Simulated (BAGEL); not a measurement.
# CH5AlS (SMILES [H][Al]([H])[S]C): B3LYP/6-31G(d) (density fitting with qzvpp-jkfit, spherical functions)

What is the energy change on altering one bond length of CH5AlS at B3LYP/6-31G* (density fitting with qzvpp-jkfit, spherical functions)? 

The calculation is run with BAGEL 1.2.2.

## (1) The molecule

CH5AlS has 8 atoms, charge 0, and is taken as a singlet. As SMILES, `[H][Al]([H])[S]C`. Geometry: a GFN2-xTB relaxation, a rough one for these elements and not checked as a minimum. This is one conformer, not always the lowest.

Bond lengths: Al1–S4 2.187 Å, S4–C5 1.850 Å, Al1–H2 1.539 Å, Al1–H3 1.538 Å, C5–H6 1.085 Å, C5–H7 1.085 Å, C5–H8 1.085 Å. Angles: Al1–S4–C5 103.0°, H2–Al1–S4 120.8°, H3–Al1–S4 120.9°, S4–C5–H6 110.4°, S4–C5–H7 105.8°, S4–C5–H8 110.1°, H2–Al1–H3 118.3°, H6–C5–H7 109.9°, H6–C5–H8 110.6°, H7–C5–H8 109.9°.

## (2) A single-point energy at B3LYP/6-31G(d) (density fitting with qzvpp-jkfit, spherical functions)

The input, job.json:

```json
{ "bagel" : [

{
  "title" : "molecule",
  "basis" : "6-31gs.json",
  "df_basis" : "qzvpp-jkfit",
  "angstrom" : "true",
  "geometry" : [
    { "atom" : "Al", "xyz" : [       0.658690,       1.222840,      -1.063900 ] },
    { "atom" : "H", "xyz" : [       2.196830,       1.209960,      -1.025640 ] },
    { "atom" : "H", "xyz" : [      -0.057820,       2.582300,      -1.130220 ] },
    { "atom" : "S", "xyz" : [      -0.477270,      -0.645380,      -1.004360 ] },
    { "atom" : "C", "xyz" : [      -0.560570,      -1.025390,       0.803810 ] },
    { "atom" : "H", "xyz" : [       0.438490,      -1.084330,       1.223620 ] },
    { "atom" : "H", "xyz" : [      -1.051480,      -1.989960,       0.880350 ] },
    { "atom" : "H", "xyz" : [      -1.146870,      -0.270040,       1.316340 ] }
  ]
},

{
  "title" : "ks",
  "xc_func" : "b3lyp"
},

{
  "title" : "print",
  "file" : "orbitals.molden",
  "orbitals" : "true"
}

]}
```

The basis set 6-31G* is read from a file made from the Basis Set Exchange's data (not shown).

On the command line:

```console
$ BAGEL_NUM_THREADS=1 BAGEL job.json > job.out
```

The log of the run:

```text
* using 1 threads per process

  ===============================================================
  ===============================================================

  *** Geometry ***

  { "atom" : "Al", "xyz" : [      1.244744,      2.310833,     -2.010480 ] },
  { "atom" : "H", "xyz" : [      4.151407,      2.286493,     -1.938179 ] },
  { "atom" : "H", "xyz" : [     -0.109264,      4.879840,     -2.135806 ] },
  { "atom" : "S", "xyz" : [     -0.901910,     -1.219591,     -1.897965 ] },
  { "atom" : "C", "xyz" : [     -1.059324,     -1.937706,      1.518981 ] },
  { "atom" : "H", "xyz" : [      0.828626,     -2.049087,      2.312307 ] },
  { "atom" : "H", "xyz" : [     -1.987009,     -3.760479,      1.663620 ] },
  { "atom" : "H", "xyz" : [     -2.167270,     -0.510302,      2.487522 ] },

  Number of auxiliary basis functions:      421

  Since a DF basis is specified, we compute 2- and 3-index integrals:
    o Being stored without compression. Storage requirement is 0.012 GB

  Number of basis functions:       60
  Number of electrons      :       40

    * METHOD: MOLECULE                             0.16

  *** Kohn-Sham DFT ***

    * Removing 13663 points whose weight is below 1.00e-10
    * Grid points: 105585

  === Nuclear Repulsion ===
   133.4464279885

       - DIIS with orbital gradients will be used.

  === KS iteration (b3lyp / 6-31gs.json) ===
      0       -637.41834624          0.12428466           0.23
      1       -576.39865180          0.19178348           0.22
      2       -636.39739398          0.09082121           0.22
      3       -668.69945040          0.11468841           0.22
      4       -670.79315966          0.10196884           0.22
      5       -667.36605358          0.12532889           0.22
      6       -667.27016743          0.12520123           0.22
      7       -668.57491298          0.11095001           0.22
      8       -645.47774731          0.21262643           0.22
      9       -677.02915077          0.07608244           0.22
     10       -661.53078179          0.18109773           0.22
     11       -674.11633364          0.11225496           0.22
     12       -681.44749076          0.02907901           0.22
     13       -681.56832046          0.02107775           0.22
     14       -681.72821230          0.00641243           0.22
     15       -681.74274196          0.00104107           0.22
     16       -681.74311640          0.00021798           0.22
     17       -681.74313152          0.00004974           0.22
     18       -681.74313304          0.00000877           0.21
     19       -681.74313309          0.00000196           0.22
     20       -681.74313310          0.00000050           0.22
     21       -681.74313310          0.00000027           0.22
     22       -681.74313310          0.00000006           0.21
     23       -681.74313310          0.00000003           0.22
     24       -681.74313310          0.00000001           0.22
    * SCF iteration converged.

    * Permanent dipole moment:
           (   -0.128874,    -0.125186,    -0.592448) a.u.

    * METHOD: KS                                   5.92

    * METHOD: PRINT                                0.01

  ===============================================================
```

Run time: 6.3 s. Hardware: 1 thread of Arm Neoverse V1, shared host; peak memory 0.33 GiB.

## (3) The distorted shape, same level

The input, input.json:

```json
{ "bagel" : [

{
  "title" : "molecule",
  "basis" : "6-31gs.json",
  "df_basis" : "qzvpp-jkfit",
  "angstrom" : true,
  "geometry" : [
    { "atom" : "Al", "xyz" : [       0.725331,       1.526851,      -2.510451 ] },
    { "atom" : "H", "xyz" : [       2.263471,       1.513971,      -2.472191 ] },
    { "atom" : "H", "xyz" : [       0.008821,       2.886311,      -2.576771 ] },
    { "atom" : "S", "xyz" : [      -0.410629,      -0.341369,      -2.450911 ] },
    { "atom" : "C", "xyz" : [      -0.560570,      -1.025390,       0.803810 ] },
    { "atom" : "H", "xyz" : [       0.438490,      -1.084330,       1.223620 ] },
    { "atom" : "H", "xyz" : [      -1.051480,      -1.989960,       0.880350 ] },
    { "atom" : "H", "xyz" : [      -1.146870,      -0.270040,       1.316340 ] }
  ]
},

{ "title" : "ks", "xc_func" : "b3lyp", "charge" : 0 },

{ "title" : "print", "file" : "orbitals.molden", "orbitals" : true }

]}
```

The basis set 6-31G* is read from a file made from the Basis Set Exchange's data (not shown).

On the command line:

```console
$ BAGEL_NUM_THREADS=1 BAGEL input.json > input.out
```

The log of the run:

```text
* using 1 threads per process

  ===============================================================
  ===============================================================

  *** Geometry ***

  { "atom" : "Al", "xyz" : [      1.370677,      2.885330,     -4.744065 ] },
  { "atom" : "H", "xyz" : [      4.277340,      2.860991,     -4.671764 ] },
  { "atom" : "H", "xyz" : [      0.016669,      5.454337,     -4.869391 ] },
  { "atom" : "S", "xyz" : [     -0.775976,     -0.645094,     -4.631551 ] },
  { "atom" : "C", "xyz" : [     -1.059324,     -1.937706,      1.518981 ] },
  { "atom" : "H", "xyz" : [      0.828626,     -2.049087,      2.312307 ] },
  { "atom" : "H", "xyz" : [     -1.987009,     -3.760479,      1.663620 ] },
  { "atom" : "H", "xyz" : [     -2.167270,     -0.510302,      2.487522 ] },

  Number of auxiliary basis functions:      421

  Since a DF basis is specified, we compute 2- and 3-index integrals:
    o Being stored without compression. Storage requirement is 0.012 GB

  Number of basis functions:       60
  Number of electrons      :       40

    * METHOD: MOLECULE                             0.16

  *** Kohn-Sham DFT ***

    * Removing 11994 points whose weight is below 1.00e-10
    * Grid points: 107254

  === Nuclear Repulsion ===
   111.8253340894

       - DIIS with orbital gradients will be used.

  === KS iteration (b3lyp / 6-31gs.json) ===
      0       -631.70670351          0.12018434           0.23
      1       -547.63433821          0.17420386           0.22
      2       -593.16712302          0.05599999           0.22
      3       -510.13110688          0.14389535           0.22
      4       -647.88100238          0.12411616           0.22
      5       -658.17598017          0.09884712           0.22
      6       -660.06749217          0.08712605           0.22
      7       -661.46272619          0.08128508           0.22
      8       -633.32001489          0.10608919           0.22
      9       -665.41583725          0.06778056           0.22
     10       -676.10609945          0.06566236           0.23
     11       -673.17019854          0.06825950           0.22
     12       -673.25905902          0.06611401           0.22
     13       -673.47189340          0.06585266           0.22
     14       -680.62451590          0.03954351           0.22
     15       -666.29157437          0.05667967           0.22
     16       -680.18031459          0.04275649           0.22
     17       -677.88461682          0.06186126           0.22
     18       -674.54355832          0.07842940           0.22
     19       -678.38359159          0.05045840           0.22
     20       -668.13466822          0.07430073           0.23
     21       -673.38705196          0.06002220           0.23
     22       -680.26054830          0.04133109           0.22
     23       -679.00340688          0.04881533           0.22
     24       -680.68859596          0.03289755           0.22
     25       -680.86097664          0.02778579           0.22
     26       -681.20027818          0.01902013           0.23
     27       -678.41014082          0.04518026           0.22
     28       -681.36158856          0.01807451           0.22
     29       -681.49512564          0.01335870           0.22
     30       -681.50857243          0.01284863           0.22
     31       -681.52385243          0.01232786           0.22
     32       -681.59910325          0.00668949           0.23
     33       -681.61520616          0.00128865           0.22
     34       -681.61586699          0.00028366           0.23
     35       -681.61590248          0.00014057           0.22
     36       -681.61591601          0.00003938           0.22
     37       -681.61591760          0.00001345           0.22
     38       -681.61591793          0.00000418           0.22
     39       -681.61591792          0.00000468           0.22
     40       -681.61591794          0.00000059           0.22
     41       -681.61591794          0.00000019           0.23
     42       -681.61591794          0.00000012           0.22
     43       -681.61591794          0.00000003           0.23
     44       -681.61591794          0.00000003           0.22
     45       -681.61591794          0.00000003           0.22
     46       -681.61591794          0.00000001           0.22
    * SCF iteration converged.

    * Permanent dipole moment:
           (    0.010743,     0.192649,    -1.427295) a.u.

    * METHOD: KS                                  10.91

    * METHOD: PRINT                                0.01

  ===============================================================
```

Wall time 11 s (1 thread of Arm Neoverse V1, shared host); peak memory 0.33 GiB.

## (4) Results

Level: B3LYP/6-31G* (density fitting with qzvpp-jkfit, spherical functions).

```
                                                         quantity          value
                                        first shape: total energy  -681.74313 Eh
                                       first shape: dipole moment         1.57 D
                                         first shape: HOMO energy       -6.33 eV
                                         first shape: LUMO energy       -2.03 eV
                                       first shape: HOMO–LUMO gap        4.30 eV
                                    distorted shape: total energy  -681.61592 Eh
                                   distorted shape: dipole moment         3.66 D
                                     distorted shape: HOMO energy       -6.29 eV
                                     distorted shape: LUMO energy       -4.89 eV
                                   distorted shape: HOMO–LUMO gap        1.40 eV
energy change with the S4–C5 bond stretched from 1.850 to 3.329 Å       3.462 eV
```

In words: One bond (distorted shape) is far stretched, which a spin-restricted single reference describes badly; a broken-symmetry solution may lie lower. With the S4–C5 bond stretched from 1.850 to 3.329 Å the energy rises by 3.46 eV (334 kJ/mol). The first shape isn't relaxed at this level, so the change isn't measured from a minimum. A restricted reference can't describe the breaking bond well at this length.
